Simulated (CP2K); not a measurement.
# HNO2 (nitrous acid): B3LYP/6-31G(d) (spherical functions), part 2 of 2

CP2K 2026.2. Earlier steps stand in the parts before.

## (3) The doublet cation

The input, qs.inp:

```
&global
 project qs
 run_type ENERGY
 print_level MEDIUM
&end global

&force_eval
 method QS
 &dft
  basis_set_file_name ./6_31gs.basis
  potential_file_name POTENTIAL
  charge 1
  multiplicity 2
  uks T
  ! Quickstep
  &qs
   method GAPW
   eps_default 1.0E-10
  &end qs
  &mgrid
   cutoff 280
   rel_cutoff 50
   ngrids 4
  &end mgrid
  ! no periodic images
  &poisson
   periodic NONE
   poisson_solver MULTIPOLE
  &end poisson
  ! SCF settings
  &scf
   scf_guess ATOMIC
   eps_scf 1.0E-07
   max_scf 80
   added_mos 10
   &diagonalization
    algorithm STANDARD
   &end diagonalization
   &mixing
    method DIRECT_P_MIXING
    alpha 0.4
   &end mixing
  &end scf
  ! functional
  &xc
   &xc_functional
    &hyb_gga_xc_b3lyp
    &end hyb_gga_xc_b3lyp
   &end xc_functional
   &hf
    fraction 0.2
    &screening
     eps_schwarz 1.0E-10
    &end screening
    &memory
     max_memory 1050
    &end memory
   &end hf
  &end xc
  ! extra output
  &print
   &moments
    periodic F
    reference COM
    max_moment 1
   &end moments
   &mo ON
    energies T
    occupation_numbers T
    ndigits 6
    &each
     qs_scf 0
    &end each
    add_last NUMERIC
   &end mo
   &lowdin ON
   &end lowdin
   &hirshfeld OFF
   &end hirshfeld
  &end print
 &end dft
 &subsys
  ! vacuum box
  &cell
   abc 7.8 7.9 9.8
   periodic NONE
  &end cell
  &coord
   O      4.292395     3.989600     6.279620
   N      4.198895     3.522970     5.219730
   O      3.516095     4.377030     4.349710
   H      3.507605     3.879880     3.520380
  &end coord
  &kind O
   basis_set 6-31Gs
   potential ALL
   lebedev_grid 194
   radial_grid 100
  &end kind
  &kind N
   basis_set 6-31Gs
   potential ALL
   lebedev_grid 194
   radial_grid 100
  &end kind
  &kind H
   basis_set 6-31Gs
   potential ALL
   lebedev_grid 194
   radial_grid 100
  &end kind
 &end subsys
&end force_eval
```

Launch:

```console
$ OMP_NUM_THREADS=1 cp2k.psmp -i qs.inp > qs.out 2>&1
```

The log of the run:

```text
CP2K| version string:                                       CP2K version 2026.2
 CP2K| Input file name                                                    qs.inp

 GLOBAL| Basis set file name                                      ./6_31gs.basis
 GLOBAL| Potential file name                                           POTENTIAL
 GLOBAL| Coordinate file name                                      __STD_INPUT__
 GLOBAL| Method name                                                        CP2K
 GLOBAL| Project name                                                         qs
 GLOBAL| Run type                                                         ENERGY
 GLOBAL| FFT library                                                       FFTW3
 GLOBAL| Diagonalization library                                       ScaLAPACK
 GLOBAL| Global print level                                               MEDIUM
 GLOBAL| Total number of message passing processes                             1
 GLOBAL| Number of threads for this process                                    1
 GLOBAL| CPU model name                                                  UNKNOWN

 CELL| Volume [angstrom^3]:                                           603.876000
 CELL| Vector a [angstrom]:       7.800     0.000     0.000   |a| =     7.800000
 CELL| Vector b [angstrom]:       0.000     7.900     0.000   |b| =     7.900000
 CELL| Vector c [angstrom]:       0.000     0.000     9.800   |c| =     9.800000
 CELL| Angle (b,c), alpha [degree]:                                    90.000000
 CELL| Angle (a,c), beta  [degree]:                                    90.000000
 CELL| Angle (a,b), gamma [degree]:                                    90.000000
 CELL| Numerically orthorhombic:                                             YES
 CELL| Periodicity                                                          NONE

 GENERATE|  Preliminary Number of Bonds generated:                             0
 GENERATE|  Achieved consistency in connectivity generation.

 PW_GRID| Information for grid number                                          1
 PW_GRID| Cutoff [a.u.]                                                     33.2
 PW_GRID| spherical cutoff:                                                   NO
 PW_GRID|   Bounds   1              0      49                Points:          50
 PW_GRID|   Bounds   2              0      49                Points:          50
 PW_GRID|   Bounds   3              0      49                Points:          50
 PW_GRID| Volume element (a.u.^3)  0.3260E-01     Volume (a.u.^3)      4075.1573
 PW_GRID| Grid span                                                    HALFSPACE

 DFT| Spin unrestricted (spin-polarized) Kohn-Sham calculation               UKS
 DFT| Multiplicity                                                             2
 DFT| Number of spin states                                                    2
 DFT| Charge                                                                   1
 DFT| Self-interaction correction (SIC)                                       NO
 DFT| Cutoffs: density                                              1.000000E-10
 DFT|          gradient                                             1.000000E-10
 DFT|          tau                                                  1.000000E-10
 DFT|          cutoff_smoothing_range                               0.000000E+00
 DFT| XC density smoothing                                                  NONE
 DFT| XC derivatives                                                          PW

 FUNCTIONAL| HYB_GGA_XC_B3LYP:
 FUNCTIONAL| {scale=1.000, spin-polarized}

[... 228 lines left out ...]
  Step     Update method      Time    Convergence         Total energy    Change
[... 1 line left out ...]
  Decoupling Energy:                                               0.1025796677
[... 2 lines left out ...]
  Decoupling Energy:                                               0.1011951370
[... 1 line left out ...]
  Decoupling Energy:                                               0.1004550702
[... 1 line left out ...]
  Decoupling Energy:                                               0.1003958056
[... 1 line left out ...]
  Decoupling Energy:                                               0.1001323865
[... 1 line left out ...]
  Decoupling Energy:                                               0.1001184854
[... 1 line left out ...]
  Decoupling Energy:                                               0.1002795794
[... 1 line left out ...]
  Decoupling Energy:                                               0.1002314597
[... 1 line left out ...]
  Decoupling Energy:                                               0.1002522279
[... 1 line left out ...]
  Decoupling Energy:                                               0.1002481438
[... 1 line left out ...]
  Decoupling Energy:                                               0.1002510987
[... 1 line left out ...]
  Decoupling Energy:                                               0.1002514955
[... 1 line left out ...]
  Decoupling Energy:                                               0.1002507533
[... 1 line left out ...]
  Decoupling Energy:                                               0.1002507733
[... 1 line left out ...]
  Decoupling Energy:                                               0.1002514711
[... 1 line left out ...]
  Decoupling Energy:                                               0.1002510513
[... 1 line left out ...]
  Decoupling Energy:                                               0.1002510346
[... 1 line left out ...]
  Decoupling Energy:                                               0.1002512573
[... 1 line left out ...]
  Decoupling Energy:                                               0.1002511556
[... 1 line left out ...]
  Decoupling Energy:                                               0.1002510748
[... 1 line left out ...]
  Decoupling Energy:                                               0.1002511547
[... 1 line left out ...]
  Decoupling Energy:                                               0.1002511415
[... 1 line left out ...]
  Decoupling Energy:                                               0.1002511086
[... 1 line left out ...]
  Decoupling Energy:                                               0.1002511296
[... 1 line left out ...]
  Decoupling Energy:                                               0.1002511337
[... 1 line left out ...]
  Decoupling Energy:                                               0.1002511228
[... 1 line left out ...]
  Decoupling Energy:                                               0.1002511265
[... 1 line left out ...]
  Decoupling Energy:                                               0.1002511301
[... 1 line left out ...]
  Decoupling Energy:                                               0.1002511259
[... 1 line left out ...]
  Decoupling Energy:                                               0.1002511270
[... 1 line left out ...]
  Decoupling Energy:                                               0.1002511285
    31 DIIS/Diag.  0.23E-06    1.0     0.00000012      -205.2850490517  1.79E-11
  Decoupling Energy:                                               0.1002511279
    32 DIIS/Diag.  0.23E-06    1.0     0.00000006      -205.2850490517  2.56E-13

  *** SCF run converged in    32 steps ***

  Electronic density on regular grids:        -17.1237124650        5.8762875350
  Core density on regular grids:               24.0000000000        0.0000000000
  Hard and soft densities (Lebedev):          -29.8469377143      -23.9706502795
  Total Rho_soft + Rho1_hard - Rho1_soft      -22.9999998998
  Total charge density (r-space):               1.0000001002
  Total Rho_soft + Rho0_soft (g-space):         0.9999992700

  Overlap energy of the core charge distribution:               0.00000024722162
  Self energy of the core charge distribution:               -195.03029115779105
  Core Hamiltonian energy:                                    -20.57165488160854
  Hartree energy:                                              59.43701522380233
  Exchange-correlation energy:                                 -7.74970954656854
  Hartree-Fock Exchange energy:                                -4.56650230277299

  GAPW| Exc from hard and soft atomic rho1:                   -11.58599648809190
  GAPW| local Eh = 1 center integrals:                        -25.21791014586766

  Total energy:                                              -205.28504905167674

 MO| ALPHA EIGENVALUES AND OCCUPATION NUMBERS
 MO|
 MO|  Index      Eigenvalue [a.u.]        Eigenvalue [eV]             Occupation
 MO|      1             -19.665055            -535.113368               1.000000
 MO|      2             -19.596131            -533.237846               1.000000
 MO|      3             -14.919683            -405.985215               1.000000
[... 18 lines of this table left out ...]
 MO|     22               0.527588              14.356388               0.000000
 MO| Sum:                                                              12.000000
 MO| E(Fermi):           -0.684519 a.u.        -18.626696 eV
 MO| Band gap:            0.236132 a.u.          6.425469 eV

 MO| BETA EIGENVALUES AND OCCUPATION NUMBERS
 MO|
 MO|  Index      Eigenvalue [a.u.]        Eigenvalue [eV]             Occupation
 MO|      1             -19.648850            -534.672394               1.000000
 MO|      2             -19.588806            -533.038519               1.000000
 MO|      3             -14.914122            -405.833889               1.000000
[... 17 lines of this table left out ...]
 MO|     21               0.481248              13.095417               0.000000
 MO| Sum:                                                              11.000000
 MO| E(Fermi):           -0.696763 a.u.        -18.959876 eV
 MO| Band gap:            0.162727 a.u.          4.428018 eV

  Integrated spin density:                                          1.0000001384
  Integrated absolute spin density:                                 1.1049613466
  Ideal and single determinant S**2 :                    0.750000       0.757179

 !-----------------------------------------------------------------------------!
                     Mulliken Population Analysis

 #  Atom  Element  Kind  Atomic population (alpha,beta) Net charge  Spin moment
       1     O        1         4.200213     3.642808     0.156979     0.557405
       2     N        2         3.324385     3.112502     0.563113     0.211883
       3     O        1         4.246625     4.011036    -0.257661     0.235589
       4     H        3         0.228777     0.233654     0.537569    -0.004877
 # Total charge and spin       12.000000    11.000000     1.000000     1.000000

 !-----------------------------------------------------------------------------!

 LOWDIN POPULATION ANALYSIS

 #  Atom  Element  Kind  Atomic population (alpha,beta) Net charge  Spin moment
       1     O        1         4.123591     3.584228     0.292181     0.539363
       2     N        2         3.435500     3.190737     0.373762     0.244763
       3     O        1         4.142246     3.924548    -0.066794     0.217698
       4     H        3         0.298662     0.300487     0.400851    -0.001825
 # Total charge and spin       12.000000    11.000000     1.000000     1.000000

 ELECTRIC/MAGNETIC MOMENTS
  Reference Point [Bohr]              7.52777368      7.52124824      9.91711767
  Charges
    Electronic=    -23.00000000    Core=    24.00000000    Total=     1.00000000
  Dipoles are based on the traditional operator.
  Dipole moment [Debye]
    X= -0.9887569E-01 Y= -0.1157271E+01 Z= -0.2185903E+01  Total=      2.4753237

 ENERGY| Total FORCE_EVAL ( QS ) energy [hartree]           -205.285049051676737

 MEMORY| Estimated peak process memory [MiB]                                 476

 -------------------------------------------------------------------------------
 ----                             MULTIGRID INFO                            ----
 -------------------------------------------------------------------------------
 count for grid        1:           4221          cutoff [a.u.]          140.00
 count for grid        2:            551          cutoff [a.u.]           46.67
 count for grid        3:            126          cutoff [a.u.]           15.56
 count for grid        4:              4          cutoff [a.u.]            5.19
 total gridlevel count  :           4902

 -------------------------------------------------------------------------------
 -                                                                             -
 -                                T I M I N G                                  -
 -                                                                             -
 -------------------------------------------------------------------------------
 SUBROUTINE                       CALLS  ASD         SELF TIME        TOTAL TIME
                                MAXIMUM       AVERAGE  MAXIMUM  AVERAGE  MAXIMUM
 CP2K                                 1  1.0    0.008    0.008   32.230   32.230
 qs_energies                          1  2.0    0.000    0.000   32.036   32.036
 scf_env_do_scf                       1  3.0    0.000    0.000   31.920   31.920
 scf_env_do_scf_inner_loop           32  4.0    0.002    0.002   31.920   31.920
 qs_ks_update_qs_env                 32  5.0    0.000    0.000   29.396   29.396
 rebuild_ks_matrix                   32  6.0    0.000    0.000   29.395   29.395
 qs_ks_build_kohn_sham_matrix        32  7.0    0.004    0.004   29.395   29.395
 qs_vxc_create                       32  8.0    0.001    0.001   16.517   16.517
 xc_vxc_pw_create                    32  9.0    0.241    0.241   16.516   16.516
 xc_functional_eval                 288 10.1    0.002    0.002   11.905   11.905
 libxc_lsd_eval                     288 11.1   11.899   11.899   11.903   11.903
 xc_rho_set_and_dset_create          32 10.0    0.217    0.217   11.498   11.498
 fft_wrap_pw1pw2                   1098 10.4    0.014    0.014   10.577   10.577
 fft_wrap_pw1pw2_140                708 11.8    0.080    0.080   10.216   10.216
 calculate_vxc_atom                  32  8.0    1.004    1.004    8.293    8.293
 -------------------------------------------------------------------------------

 -------------------------------------------------------------------------------
```

It took 33 s on 1 thread of Arm Neoverse V2, shared host; peak memory 0.46 GiB.

## (4) Outcome

The summary covers parts 1 to 2.

At B3LYP/6-31G* (spherical functions):

```
                                          quantity          value
                        singlet HNO2: total energy  -205.68892 Eh
                       singlet HNO2: dipole moment         2.21 D
                         singlet HNO2: HOMO energy       -7.44 eV
                         singlet HNO2: LUMO energy       -1.99 eV
                       singlet HNO2: HOMO–LUMO gap        5.46 eV
                      doublet cation: total energy  -205.28505 Eh
doublet cation: HOMO energy (highest over α and β)      -18.63 eV
 doublet cation: LUMO energy (lowest over α and β)      -14.53 eV
                              doublet cation: ⟨S²⟩          0.757
vertical ionisation energy (to the doublet cation)      10.990 eV
```

The vertical ionisation energy comes to 10.99 eV (1060 kJ/mol). The negative HOMO energy of the first species, 7.44 eV, lies 3.55 eV below that difference.
